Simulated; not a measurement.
Smallest direct gap on the k points sampled of litharge PbO at several levels of theory

No measured value is used here.

```tsv
level (code)	value (eV)
LDA+SOC	2.11
PBE+SOC	2.19
PBEsol+SOC	2.11
r²SCAN+SOC	2.58
HSE06+SOC	3.06
PBE0	3.93
G0W0@PBEsol	3.17 ± 0.01
```

Computed values are for a static lattice. Levels without +SOC have no spin–orbit coupling; where heavier elements are present it shifts gaps, mostly down, and can invert bands.  A ± on a computed value is a rough bar: the spread of its extrapolation, a floor set from checks against published values, or a statistical error. G0W0@PBEsol: filled d or f shells below the valence bands can shift G0W0 gaps through exchange with them, which wasn't tested here. Values are at the measured cell. Cutoffs and k meshes differ between the levels. The program's density-functional and Hartree–Fock values are scalar-relativistic unless marked +SOC, with PAW data made under PBE.

The program is a first-principles code.
